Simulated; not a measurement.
# BH3F− (SMILES [H][B-]([H])([H])F) at 6 levels

We compute a comparison of 6 runs (UHF/STO-3G, BLYP/STO-3G, UB3LYP/STO-3G, UPBE/STO-3G, CCSDT(Q)/STO-3G, UCCSD(T)/STO-3G) of BH3F−. 

The results are computed with an electronic-structure code.

### 1 Starting point

BH3F− has 5 atoms, charge -1, and is taken as a singlet. As SMILES, `[H][B-]([H])([H])F`. The H5–B1 distance was set to 1.533 Å, away from the relaxed value.

Bond lengths: B1–F2 1.447 Å, B1–H3 1.227 Å, B1–H4 1.228 Å. Angles: F2–B1–H3 108.4°, F2–B1–H4 108.4°, H3–B1–H4 110.5°.

### 2 A single-point energy at UHF/STO-3G (run 1)

Input file run.yaml:

```yaml
crystal:
  periodic: [false, false, false]
  atoms:
    - {symbol: B, position_ang: [0.144968, 0.251377, 0.042004]}
    - {symbol: F, position_ang: [0.157818, 0.230077, 1.488364]}
    - {symbol: H, position_ang: [1.305388, 0.262737, -0.355136]}
    - {symbol: H, position_ang: [-0.445232, 1.263667, -0.325006]}
    - {symbol: H, position_ang: [-0.581670, -1.003790, -0.453700]}
basis:
  gaussian: {orbitals: STO-3G}
total_charge: -1
magnetization: {spin_polarized: true}
hamiltonian: {xc: hf}
accuracy: high
```

Launch:

```bash
$ dft run run.yaml --threads 1 --pin off --max-ram 2610MiB --events-out events.jsonl --progress --plain --runs-dir runs
```

Log:

```text
Warning: RAYON_NUM_THREADS=1 ignored (pool sized by the plan → 1); use --threads N
Functional definition: HF
  name "HF"
  exchange = exact_x
  correlation = 0
207 factors; integrals over basis functions are off by at most 1.1e-8 eV
mean field evaluation 1: about -3373.1207 eV, gradient 1.1e1 eV
mean field evaluation 2: about -3373.1815 eV, gradient 1.1e1 eV
mean field evaluation 4: about -3374.3581 eV, gradient 6.1e-1 eV
mean field evaluation 8: about -3374.3601 eV, gradient 6.2e-6 eV
mean field -3374.36009100 eV, -124.0054461209 hartree, gradient 7.9e-9 eV, S^2 0.000000; 0 other end points of the search recorded, 0 dependent functions left out
reference -3374.36009100 eV, -124.0054461209 hartree; 9, 9 occupied and 4, 4 virtual orbitals, 207 factors
Total energy: -3374.36009100 eV, -124.0054461209 hartree
```

Run time: 0.08 s. Hardware: 1 thread of Arm Neoverse V1, shared host.

### 3 A single-point energy at BLYP/STO-3G (run 2)

Input file job.yaml:

```yaml
crystal:
  periodic: [false, false, false]
  atoms:
    - symbol: B
      position_ang: [0.144968, 0.251377, 0.042004]
    - symbol: F
      position_ang: [0.157818, 0.230077, 1.488364]
    - symbol: H
      position_ang: [1.305388, 0.262737, -0.355136]
    - symbol: H
      position_ang: [-0.445232, 1.263667, -0.325006]
    - symbol: H
      position_ang: [-0.581670, -1.003790, -0.453700]
basis:
  gaussian:
    orbitals: STO-3G
total_charge: -1
hamiltonian:
  xc: {name: BLYP}
accuracy: high
```

Launch:

```bash
$ dft run job.yaml --threads 1 --pin off --max-ram 2610MiB --events-out events.jsonl --progress --plain --runs-dir runs
```

Log:

```text
Warning: RAYON_NUM_THREADS=1 ignored (pool sized by the plan → 1); use --threads N
Functional definition: BLYP
  name "BLYP"
  parameter beta = 0.0042
  parameter a = 0.04918
  parameter b = 0.132
  parameter c = 0.2533
  parameter d = 0.349
  exchange = b88_x(beta = beta)
  correlation = lyp_c(a = a, b = b, c = c, d = d)
207 factors; integrals over basis functions are off by at most 1.1e-8 eV
mean field evaluation 1: about -3381.5372 eV, gradient 5.2e1 eV
mean field evaluation 2: about -3384.1423 eV, gradient 3.3e1 eV
mean field evaluation 4: about -3389.4948 eV, gradient 2.4e0 eV
mean field evaluation 8: about -3389.4441 eV, gradient 7.9e-2 eV
mean field evaluation 16: about -3389.4441 eV, gradient 1.2e-8 eV
mean field -3389.44409358 eV, -124.5597729912 hartree, gradient 1.3e-8 eV, S^2 0.000000; 0 other end points of the search recorded, 0 dependent functions left out
reference -3389.44412361 eV, -124.5597740947 hartree; 9, 9 occupied and 4, 4 virtual orbitals, 207 factors
Total energy: -3389.44412361 eV, -124.5597740947 hartree
```

Wall time 0.71 s (1 thread of Arm Neoverse V1, shared host).

Run 3 isn't shown in full; the table further down has it.

### 4 A single-point energy at UPBE/STO-3G (run 4)

Input file run.yaml:

```yaml
crystal:
  periodic: [false, false, false]
  atoms:
    - symbol: B
      position_ang: [0.144968, 0.251377, 0.042004]
    - symbol: F
      position_ang: [0.157818, 0.230077, 1.488364]
    - symbol: H
      position_ang: [1.305388, 0.262737, -0.355136]
    - symbol: H
      position_ang: [-0.445232, 1.263667, -0.325006]
    - symbol: H
      position_ang: [-0.581670, -1.003790, -0.453700]
basis:
  gaussian:
    orbitals: STO-3G
total_charge: -1
magnetization:
  spin_polarized: true
hamiltonian:
  xc: pbe
accuracy: high
```

Launch:

```bash
$ dft run run.yaml --threads 1 --pin off --max-ram 2610MiB --events-out events.jsonl --progress --plain --runs-dir runs
```

Log:

```text
Warning: RAYON_NUM_THREADS=1 ignored (pool sized by the plan → 1); use --threads N
Functional definition: PBE
  name "PBE"
  parameter kappa = 0.804
  parameter beta = 0.06672455060314922
  exchange = pbe_x(kappa = kappa, mu = beta*pi^2/3)
  correlation = pbe_c(beta = beta)
207 factors; integrals over basis functions are off by at most 1.1e-8 eV
mean field evaluation 1: about -3379.1882 eV, gradient 3.6e1 eV
mean field evaluation 2: about -3381.7061 eV, gradient 2.3e1 eV
mean field evaluation 4: about -3386.9301 eV, gradient 1.6e0 eV
mean field evaluation 8: about -3386.8782 eV, gradient 5.7e-2 eV
mean field evaluation 16: about -3386.8782 eV, gradient 7.4e-9 eV
mean field -3386.87824116 eV, -124.4654796541 hartree, gradient 8.0e-9 eV, S^2 0.000000; 0 other end points of the search recorded, 0 dependent functions left out
reference -3386.87824261 eV, -124.4654797074 hartree; 9, 9 occupied and 4, 4 virtual orbitals, 207 factors
Total energy: -3386.87824261 eV, -124.4654797074 hartree
```

Run time: 1.1 s. Hardware: 1 thread of Arm Neoverse V1, shared host; peak memory 0.11 GiB.

Run 5 isn't shown in full; the table further down has it.

### 5 A single-point energy at UCCSD(T)/STO-3G (run 6)

Input file molecule.yaml:

```yaml
crystal:
  periodic: [false, false, false]
  atoms:
    - {symbol: B, position_ang: [0.144968, 0.251377, 0.042004]}
    - {symbol: F, position_ang: [0.157818, 0.230077, 1.488364]}
    - {symbol: H, position_ang: [1.305388, 0.262737, -0.355136]}
    - {symbol: H, position_ang: [-0.445232, 1.263667, -0.325006]}
    - {symbol: H, position_ang: [-0.581670, -1.003790, -0.453700]}
basis:
  gaussian: {orbitals: STO-3G}
total_charge: -1
magnetization: {spin_polarized: true}
correlation: {method: ccsd_t, frozen_orbitals: {B: 1, F: 1, H: 0}}
accuracy: high
scf: {omitted_lower_state_checks: [cluster_reference, increment]}
```

Launch:

```bash
$ dft run molecule.yaml --threads 1 --pin off --max-ram 2610MiB --events-out events.jsonl --progress --plain --runs-dir runs
```

Log, shortened:

```text
Warning: RAYON_NUM_THREADS=1 ignored (pool sized by the plan → 1); use --threads N
Functional definition: HF
  name "HF"
[...]
207 factors; integrals over basis functions are off by at most 1.1e-8 eV
[...]
mean field -3374.36009100 eV, -124.0054461209 hartree, gradient 7.9e-9 eV, S^2 0.000000; 0 other end points of the search recorded, 0 dependent functions left out
2 core orbitals not correlated: weight in the atoms' cores, before any rotation towards them, 1.000 or more for the frozen orbitals, at most 0.000 for the correlated occupied ones
reference -3374.36009100 eV, -124.0054461209 hartree; 7, 7 occupied and 4, 4 virtual orbitals, 207 factors
second order -1.66537912 eV of doubles, -0.00000000 eV of singles
cycle   1  -2.07027857 eV  change   -4.0e-1 eV  update   5.7e-2
[...]
cycle  17  -2.31441148 eV  change   8.4e-10 eV  update   1.0e-9
perturbative correction -0.03688628 eV, -0.0013555457 hartree
Total energy: -3376.71138876 eV, -124.0918547197 hartree
Checks for a lower state left out: cluster_reference, increment
```

Wall time 0.16 s (1 thread of Arm Neoverse V1, shared host).

### 6 The series

```tsv
run	level	frozen core orbitals	energy (Eh)	wall time
1	UHF/STO-3G	–	-124.005446	0.08 s
2	BLYP/STO-3G	–	-124.559774	0.71 s
3	UB3LYP/STO-3G	–	-124.622026	1.2 s
4	UPBE/STO-3G	–	-124.465480	1.1 s
5	CCSDT(Q)/STO-3G	2	-124.092142	0.18 s
6	UCCSD(T)/STO-3G	2	-124.091855	0.16 s
```

### 7 Outcome

| quantity | value |
| --- | --- |
| run 6: total energy | -124.09185 Eh |
| run 6: correlation energy (2 core orbitals frozen) | -86.4 mEh |
| run 6: (T) correction | -1.36 mEh |
| run 6: T1 diagnostic | 0.008 |

**Reading.** Below the UHF energy at the same shape and in the same basis (STO-3G): CCSDT(Q) -86.7 mEh; UCCSD(T) -86.4 mEh. Totals of different functionals can't be ranked against each other. In runs 1, 2, 3, 4, 5, 6 the basis is minimal, so dipoles, gaps and forces are rough. All runs together took 3.5 s, the longest 1.2 s.
